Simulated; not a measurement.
The gradient vanishes at this geometry of CH2Cl2 (point group C2v).

```xyz
5

C     -0.2346    -0.2346     0.0000
Cl     1.8447    -0.2227     0.0000
Cl    -0.2227     1.8447     0.0000
H     -1.3229    -0.0644     0.0000
H     -0.0644    -1.3229     0.0000
```
Charge 0, spin multiplicity 1.

Task: A frequency calculation with PBE-D3(BJ)/def2-TZVP, restricted as run follows. What does it show?

Result: Saddle of order 2, 2070i, 489i cm⁻¹. Vibrational wavenumbers (cm⁻¹): 2070i, 489i, 263, 532, 988, 1087 (the lowest ones). The lowest imaginary mode moves mainly H4, H5. Stepping along it and relaxing lowers the energy by 122.6 kcal/mol: the bonds are kept, in a shape that is tetrahedral (that point against this one: C–Cl 1.78 against 2.08 Å; sorted bond angles differing by up to 63°), and the point group is then C2v (minimum). The finite-difference Hessian keeps the D3 coordination weights fixed.
